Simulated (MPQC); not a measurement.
# doublet [H2S2]+: a chain of runs

We compute the energy (doublet [H2S2]+, ZAPT2/pcseg-0), then a single-point energy (singlet H2S2, MP2/pcseg-1), then the energy (doublet [H2S2]+, ZAPT2/pcseg-1), then the energy (singlet H2S2, MP2/pcseg-2), then the energy (doublet [H2S2]+, ZAPT2/pcseg-2) of H2S2. 

Program for the calculation: MPQC 2.3.1.

3 further runs of the same task are left out: 3 that didn't finish.

## 1. The system as given

[H2S2]+ has 4 atoms, charge +1, and is taken as a doublet. SMILES of the parent species: `SS`. The shape is that of a GFN2-xTB optimisation. That shape belongs to the parent species and isn't relaxed for this state.

Bond lengths: S1–S2 2.046 Å, S1–H3 1.341 Å, S2–H4 1.341 Å. Angles: S1–S2–H4 98.2°, S2–S1–H3 98.1°.

## 2. A single-point energy at ZAPT2/pcseg-0 (run 1)

run.in reads:

```
% emacs should use -*- KeyVal -*- mode
molecule<Molecule>: (
   symmetry = c1
   unit = angstrom
   { atoms geometry } = {
      S  [ 0.766910      -0.797130       0.143430 ]
      S  [ 0.033670       1.111880       0.078440 ]
      H  [ -0.206390      -1.349250       0.881770 ]
      H  [ -0.594200       1.034510      -1.103650 ]
   }
)
basis<GaussianBasisSet>: (
   name = "pcseg-0"
   molecule = $:molecule
   basisdir = "."
   puream = yes
)
mpqc: (
   checkpoint = no
   savestate = no
   restart = no
   do_energy = yes
   do_gradient = no
   optimize = no
   mole<MBPT2>: (
      molecule = $:molecule
      basis = $:basis
      memory = 1000000000
      method = zapt
      nfzc = 10
      reference<HSOSHF>: (
         molecule = $:molecule
         basis = $:basis
         total_charge = 1
         multiplicity = 2
         memory = 1000000000
         print_evals = yes
         maxiter = 70
         value_accuracy = 1e-08
         guess_wavefunction<HSOSHF>: (
            molecule = $:molecule
            total_charge = 1
            multiplicity = 2
            memory = 1000000000
            value_accuracy = 1e-3
            basis<GaussianBasisSet>: (
               name = "MINI (Huzinaga)"
               molecule = $:molecule
            )
         )
      )
   )
)
```

The basis set pcseg-0 is read from a file made from the Basis Set Exchange's data (not shown).

The run is started by

```sh
$ mpqc -o run.out run.in
```

Output, shortened:

```text
MPQC: Massively Parallel Quantum Chemistry
[...]
      HSOSSCF::init: total charge = 1
[...]
   npass  rest  nbasis  nshell  nfuncmax  ndocc  nsocc  nvir  nfzc  nfzv
[...]
      iter     1 energy = -791.3372410533 delta = 5.51769e-01
[...]
  LUMO is    18   A =  -0.165359
  total scf energy = -794.7672646550
[...]
Value of the MolecularEnergy: -794.8888221230
[...]
        symmetry = c1
[...]
```

Run time: 0.78 s. Hardware: 1 thread of Arm Neoverse V2, shared host.

## 3. Singlet neutral H2S2: the energy at MP2/pcseg-1 (run 2)

Changes to run.in since step 2:

```diff
@@ -12,3 +12,3 @@
 basis<GaussianBasisSet>: (
-   name = "pcseg-0"
+   name = "pcseg-1"
    molecule = $:molecule
@@ -28,9 +28,8 @@
       memory = 1000000000
-      method = zapt
+      method = mp
       nfzc = 10
-      reference<HSOSHF>: (
+      reference<CLHF>: (
          molecule = $:molecule
          basis = $:basis
-         total_charge = 1
-         multiplicity = 2
+         total_charge = 0
          memory = 1000000000
@@ -39,6 +38,5 @@
          value_accuracy = 1e-08
-         guess_wavefunction<HSOSHF>: (
+         guess_wavefunction<CLHF>: (
             molecule = $:molecule
-            total_charge = 1
-            multiplicity = 2
+            total_charge = 0
             memory = 1000000000
```

The basis set pcseg-1 is read from a file made from the Basis Set Exchange's data (not shown).

The run is started by

```sh
$ mpqc -o run.out run.in
```

Output, shortened:

```text
MPQC: Massively Parallel Quantum Chemistry
[...]
      CLSCF::init: total charge = 0
[...]
      nbasis = 20
[...]
      iter     1 energy = -791.9183306304 delta = 5.73815e-01
[...]
  LUMO is    18   A =   0.096777
  total scf energy = -796.1580170660
[...]
  MP2 correlation energy [au]:         -0.256756997976
  MP2 energy [au]:                   -796.414774064022
Value of the MolecularEnergy: -796.4147740640
[...]
        symmetry = c1
[...]
```

Wall time 1.5 s (1 thread of Arm Neoverse V2, shared host).

## 4. The energy at ZAPT2/pcseg-1 (run 3)

Changes to run.in since step 3:

```diff
@@ -28,8 +28,9 @@
       memory = 1000000000
-      method = mp
+      method = zapt
       nfzc = 10
-      reference<CLHF>: (
+      reference<HSOSHF>: (
          molecule = $:molecule
          basis = $:basis
-         total_charge = 0
+         total_charge = 1
+         multiplicity = 2
          memory = 1000000000
@@ -38,5 +39,6 @@
          value_accuracy = 1e-08
-         guess_wavefunction<CLHF>: (
+         guess_wavefunction<HSOSHF>: (
             molecule = $:molecule
-            total_charge = 0
+            total_charge = 1
+            multiplicity = 2
             memory = 1000000000
```

The basis set pcseg-1 is read from a file made from the Basis Set Exchange's data (not shown).

The run is started by

```sh
$ mpqc -o run.out run.in
```

Output, shortened:

```text
MPQC: Massively Parallel Quantum Chemistry
[...]
      HSOSSCF::init: total charge = 1
[...]
   npass  rest  nbasis  nshell  nfuncmax  ndocc  nsocc  nvir  nfzc  nfzv
[...]
      iter     1 energy = -791.3372410533 delta = 5.51769e-01
[...]
  LUMO is    18   A =  -0.145366
  total scf energy = -795.7924983251
[...]
Value of the MolecularEnergy: -796.0498368360
[...]
        symmetry = c1
[...]
```

It took 3.6 s on 1 thread of Arm Neoverse V2, shared host; peak memory 0.16 GiB.

Run 4 isn't shown in full; the table further down has it.

## 5. The energy at ZAPT2/pcseg-2 (run 5)

Changes to run.in since step 4:

```diff
@@ -12,3 +12,3 @@
 basis<GaussianBasisSet>: (
-   name = "pcseg-1"
+   name = "pcseg-2"
    molecule = $:molecule
```

The basis set pcseg-2 is read from a file made from the Basis Set Exchange's data (not shown).

The run is started by

```sh
$ mpqc -o run.out run.in
```

Output, shortened:

```text
MPQC: Massively Parallel Quantum Chemistry
[...]
      HSOSSCF::init: total charge = 1
[...]
   npass  rest  nbasis  nshell  nfuncmax  ndocc  nsocc  nvir  nfzc  nfzv
[...]
      iter     1 energy = -791.3372410533 delta = 5.51769e-01
[...]
  LUMO is    18   A =  -0.142389
  total scf energy = -795.8865270260
[...]
Value of the MolecularEnergy: -796.2188939235
[...]
        symmetry = c1
[...]
```

Run time: 44 s. Hardware: 1 thread of Arm Neoverse V2, shared host; peak memory 0.49 GiB.

## 6. Overview of the runs

| run | level | partner | energy (Eh) | correlation energy (mEh) | wall time |
| --- | --- | --- | --- | --- | --- |
| 1 | ZAPT2/pcseg-0 | cation | -794.888822 | -121.6 | 0.78 s |
| 2 | MP2/pcseg-1 | base | -796.414774 | -256.8 | 1.5 s |
| 3 | ZAPT2/pcseg-1 | cation | -796.049837 | -257.3 | 3.6 s |
| 4 | MP2/pcseg-2 | base | -796.587600 | -338.9 | 17 s |
| 5 | ZAPT2/pcseg-2 | cation | -796.218894 | -332.4 | 44 s |

## 7. Results

| quantity | value |
| --- | --- |
| run 5, ZAPT2/pcseg-2: total energy | -796.21889 Eh |
| run 5, ZAPT2/pcseg-2: correlation energy (10 core orbitals frozen) | -332.4 mEh |

All runs together took 67 s, the longest 44 s.
